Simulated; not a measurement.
The input, for the program:

```yaml
crystal:
  periodic: [false, false, false]
  atoms:
    - {symbol: Al, position_ang: [0.000000, 0.588401, 1.189800]}
    - {symbol: Mg, position_ang: [0.000000, -0.747747, -1.375921]}
    - {symbol: H, position_ang: [0.000000, 2.279927, 1.328598]}
basis:
  gaussian: {orbitals: cc-pVDZ, point_charges: [{charge: 0.50, position_ang: [3.348, 0.574, -0.813]}]}
magnetization: {spin_polarized: true, initial_magnetization: 0}
correlation: {method: ccsd_t, electrons: all, diis_vectors: 12}
```

```sh
$ dft run in.yaml --threads 1 --pin off --events-out ev --progress --plain --max-ram 2393MiB
```

Problem. Roughly how long does this take on 1 thread of Arm Neoverse V1, shared host, and how much host memory?

Solution. 9 s wall and 0.15 GiB.

```
388 factors; integrals over basis functions are off by at most 9.7e-4 eV
mean field evaluation 1: about -12028.3980 eV, gradient 4.7e0 eV
mean field evaluation 2: about -12028.4124 eV, gradient 4.7e0 eV
mean field evaluation 4: about -12028.8042 eV, gradient 4.6e-1 eV
mean field evaluation 8: about -12028.8143 eV, gradient 4.2e-3 eV
mean field evaluation 16: about -12028.8730 eV, gradient 3.9e-1 eV
mean field evaluation 32: about -12028.9700 eV, gradient 1.4e-1 eV
mean field evaluation 64: about -12029.0515 eV, gradient 2.8e-1 eV
mean field evaluation 96: about -12027.3932 eV, gradient 3.7e0 eV
mean field evaluation 128: about -12023.3582 eV, gradient 7.0e0 eV
mean field evaluation 160: about -12027.9231 eV, gradient 2.0e0 eV
mean field evaluation 192: about -12027.5311 eV, gradient 6.8e-2 eV
mean field evaluation 224: about -12028.3610 eV, gradient 4.1e-2 eV
mean field evaluation 256: about -12028.3612 eV, gradient 6.5e-3 eV
mean field evaluation 288: about -12026.8910 eV, gradient 4.5e-1 eV
mean field evaluation 320: about -12026.8255 eV, gradient 8.6e-1 eV
mean field evaluation 352: about -12028.4973 eV, gradient 9.3e-1 eV
mean field -12029.07626836 eV, -442.0603992613 hartree, gradient 5.6e-6 eV, S^2 0.706139; 14 other end points of the search recorded, 0 dependent functions left out
determinant -12029.07626836 eV, -442.0603992613 hartree, with singles and doubles -12032.06612253 eV, -442.1702743757 hartree
determinant -12028.36118925 eV, -442.0341205889 hartree, with singles and doubles -12031.10911019 eV, -442.1351048210 hartree
determinant -12027.53170566 eV, -442.0036376291 hartree, with singles and doubles -12030.55946054 eV, -442.1149055689 hartree
determinant -12028.81431043 eV, -442.0507724851 hartree, with singles and doubles -12032.15249706 eV, -442.1734485812 hartree
reference -12029.07626836 eV, -442.0603992613 hartree; 13, 13 occupied and 28, 28 virtual orbitals, 388 factors
second order -2.03310215 eV of doubles, -0.00000000 eV of singles
cycle   1  -2.98915246 eV  change    7.0e-4 eV  update   9.6e-3
cycle   2  -2.99300719 eV  change   -3.9e-3 eV  update   7.7e-3
cycle   3  -2.99713061 eV  change   -4.1e-3 eV  update   5.6e-3
cycle   4  -3.00314674 eV  change   -6.0e-3 eV  update   4.1e-3
cycle   5  -3.01254655 eV  change   -9.4e-3 eV  update   2.7e-3
cycle   6  -3.01898192 eV  change   -6.4e-3 eV  update   1.5e-3
cycle   7  -3.02077019 eV  change   -1.8e-3 eV  update   6.5e-4
cycle   8  -3.02067645 eV  change    9.4e-5 eV  update   3.2e-4
cycle   9  -3.02059534 eV  change    8.1e-5 eV  update   1.7e-4
cycle  10  -3.02060505 eV  change   -9.7e-6 eV  update   1.2e-4
cycle  11  -3.02062949 eV  change   -2.4e-5 eV  update   8.6e-5
cycle  12  -3.02061683 eV  change    1.3e-5 eV  update   5.6e-5
cycle  13  -3.02058689 eV  change    3.0e-5 eV  update   3.1e-5
cycle  14  -3.02056933 eV  change    1.8e-5 eV  update   1.6e-5
perturbative correction -0.12905026 eV, -0.0047425097 hartree
Total energy: -12032.22588794 eV, -442.1761456463 hartree
```
